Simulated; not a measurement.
Born–Oppenheimer molecular dynamics of F₂H₂Si (5 atoms, charge 0, multiplicity 1). It starts from a relaxed structure.

Theory: RKS LDA/def2-SVP.

```yaml
ensemble: NVT, Langevin thermostat
time_step: 0.5 fs
steps_asked: 150
set_temperature: 400 K
friction: 0.01 /fs
seed: 595549
```

Frames 1 fs apart, positions in Å, forces in eV/Å.

Velocities at 50.0 fs (Å/ps):

```
Si 1.36 -1.20 0.46
H -0.77 -15.35 -6.14
F -4.03 0.50 -6.93
H -2.92 28.27 -3.15
F 1.92 -1.76 -0.72
```

```xyz
5
Properties=species:S:1:pos:R:3:forces:R:3 time_fs=50.0 energy_less_start_eV=0.182 T=205
Si 0.017 -0.062 0.051 0.18 -0.23 0.64
H 0.153 -0.053 1.643 0.14 -0.31 -1.44
F 1.487 -0.066 -0.695 -1.26 0.02 0.69
H -0.831 1.132 -0.301 0.32 -0.07 -0.26
F -0.813 -1.367 -0.476 0.63 0.58 0.37
5
Properties=species:S:1:pos:R:3:forces:R:3 time_fs=51.0 energy_less_start_eV=0.166 T=263
Si 0.018 -0.064 0.051 -0.07 0.07 0.39
H 0.153 -0.070 1.629 0.16 -0.28 -1.29
F 1.483 -0.065 -0.702 -1.22 0.02 0.69
H -0.835 1.160 -0.304 0.53 -0.42 -0.14
F -0.811 -1.369 -0.477 0.61 0.61 0.36
5
Properties=species:S:1:pos:R:3:forces:R:3 time_fs=52.0 energy_less_start_eV=0.148 T=287
Si 0.018 -0.066 0.051 -0.32 0.34 0.05
H 0.155 -0.089 1.605 0.18 -0.25 -1.01
F 1.477 -0.065 -0.708 -1.13 0.02 0.66
H -0.840 1.185 -0.307 0.70 -0.72 -0.04
F -0.808 -1.371 -0.479 0.57 0.61 0.34
5
Properties=species:S:1:pos:R:3:forces:R:3 time_fs=53.0 energy_less_start_eV=0.122 T=359
Si 0.020 -0.068 0.052 -0.53 0.46 -0.42
H 0.159 -0.114 1.571 0.21 -0.21 -0.55
F 1.470 -0.065 -0.714 -0.99 0.02 0.61
H -0.837 1.200 -0.316 0.77 -0.89 0.04
F -0.805 -1.373 -0.480 0.54 0.61 0.32
5
Properties=species:S:1:pos:R:3:forces:R:3 time_fs=54.0 energy_less_start_eV=0.099 T=381
Si 0.022 -0.069 0.051 -0.73 0.48 -1.00
H 0.168 -0.145 1.530 0.26 -0.18 0.08
F 1.463 -0.065 -0.719 -0.79 0.03 0.52
H -0.826 1.206 -0.326 0.76 -0.93 0.11
F -0.803 -1.374 -0.480 0.50 0.60 0.29
5
Properties=species:S:1:pos:R:3:forces:R:3 time_fs=55.0 energy_less_start_eV=0.091 T=370
Si 0.025 -0.071 0.050 -0.87 0.46 -1.58
H 0.179 -0.172 1.492 0.31 -0.17 0.76
F 1.456 -0.065 -0.722 -0.56 0.02 0.41
H -0.807 1.203 -0.339 0.69 -0.87 0.15
F -0.800 -1.374 -0.481 0.44 0.56 0.26
5
Properties=species:S:1:pos:R:3:forces:R:3 time_fs=56.0 energy_less_start_eV=0.091 T=377
Si 0.026 -0.073 0.049 -0.91 0.37 -2.05
H 0.193 -0.201 1.460 0.35 -0.17 1.37
F 1.449 -0.066 -0.726 -0.33 0.02 0.30
H -0.784 1.190 -0.353 0.54 -0.70 0.17
F -0.796 -1.374 -0.481 0.35 0.47 0.20
5
Properties=species:S:1:pos:R:3:forces:R:3 time_fs=57.0 energy_less_start_eV=0.088 T=376
Si 0.028 -0.075 0.047 -0.85 0.17 -2.20
H 0.210 -0.231 1.439 0.37 -0.16 1.71
F 1.442 -0.067 -0.730 -0.11 0.03 0.18
H -0.762 1.168 -0.365 0.33 -0.41 0.15
F -0.791 -1.374 -0.482 0.25 0.37 0.15
5
Properties=species:S:1:pos:R:3:forces:R:3 time_fs=58.0 energy_less_start_eV=0.075 T=414
Si 0.029 -0.078 0.044 -0.66 -0.11 -1.92
H 0.232 -0.265 1.431 0.34 -0.11 1.69
F 1.435 -0.068 -0.733 0.12 0.03 0.06
H -0.738 1.144 -0.375 0.08 -0.05 0.11
F -0.786 -1.374 -0.482 0.12 0.24 0.07
5
Properties=species:S:1:pos:R:3:forces:R:3 time_fs=59.0 energy_less_start_eV=0.059 T=459
Si 0.029 -0.080 0.042 -0.35 -0.50 -1.24
H 0.255 -0.302 1.437 0.25 0.00 1.30
F 1.429 -0.070 -0.737 0.35 0.04 -0.08
H -0.710 1.120 -0.384 -0.22 0.39 0.03
F -0.780 -1.374 -0.482 -0.02 0.08 -0.01
5
Properties=species:S:1:pos:R:3:forces:R:3 time_fs=60.0 energy_less_start_eV=0.057 T=427
Si 0.030 -0.082 0.039 -0.02 -0.91 -0.32
H 0.278 -0.340 1.458 0.10 0.17 0.64
F 1.423 -0.072 -0.740 0.58 0.04 -0.19
H -0.685 1.103 -0.394 -0.49 0.77 -0.04
F -0.774 -1.373 -0.482 -0.16 -0.07 -0.09
5
Properties=species:S:1:pos:R:3:forces:R:3 time_fs=61.0 energy_less_start_eV=0.076 T=370
Si 0.031 -0.085 0.036 0.26 -1.10 0.49
H 0.305 -0.375 1.482 -0.06 0.34 0.00
F 1.418 -0.074 -0.744 0.75 0.04 -0.28
H -0.666 1.095 -0.406 -0.64 0.95 -0.04
F -0.767 -1.373 -0.482 -0.31 -0.23 -0.16
```

Of the whole run (75 fs, mean temperature of the second half 284 K): The mean temperature of the second half is 29 % below the set value. A run of 0.075 ps of so small a system gives no equilibrium averages.

The run took 97 s on 1 thread of Arm Neoverse V1, on a shared host, peak memory 0.087 GiB.
